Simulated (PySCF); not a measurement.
These 3 structures share the formula C5H8O. Computed with PySCF 2.14.0, PBE0-D3(BJ)/def2-SVP geometry optimisation, gas phase. Energies are electronic, without zero-point or thermal terms, for one conformer each. No frequencies were run at this level. Point groups hold within 0.08 Å.

**Question.** Rank from lowest to highest electronic energy at this level (kcal/mol).
A. `[O:1]=[C:2]1[CH2:3][CH2:4][CH2:5][CH2:6]1` with O1–C2–C3–C4 168°, C2–C3–C4–C5 31°, C3–C4–C5–C6 -38°, C4–C5–C6–C2 31° (cyclopentanone)
B. `[CH2:1]=[C:2]([CH3:3])[C:4]([CH3:5])=[O:6]` with C1–C2–C4–C5 1° (isopropenyl methyl ketone)
C. `[O:1]=[CH:2][CH:3]1[CH2:4][CH2:5][CH2:6]1` with O1–C2–C3–C4 -130° (cyclobutanecarbaldehyde)

**Answer.** A (0.0), B (17.3), C (28.6).

As drawn, the highest has a four-membered ring, which the lowest lacks.

```json
{"SMILES": "O=C1CCCC1", "E (Eh)": "-270.07321", "E rel (kcal/mol)": "0.0", "dipole (D)": "2.87", "point group": "C2", "A, B, C (MHz)": "6675, 3366, 2421"}
{"SMILES": "C=C(C)C(C)=O", "E (Eh)": "-270.04572", "E rel (kcal/mol)": "17.3", "dipole (D)": "2.65", "point group": "near Cs", "A, B, C (MHz)": "5097, 3368, 2080"}
{"SMILES": "O=CC1CCC1", "E (Eh)": "-270.02767", "E rel (kcal/mol)": "28.6", "dipole (D)": "2.94", "point group": "Cs", "A, B, C (MHz)": "8818, 2341, 2110"}
```

Time and hardware: 3 timed runs behind this (PBE0-D3(BJ)/def2-SVP geometry optimisation; inputs of 14 atoms) took 26 s to 2.7 min of wall time each, on one thread of Arm Neoverse V2 (where recorded). Some hosts were shared, so the times are rough.
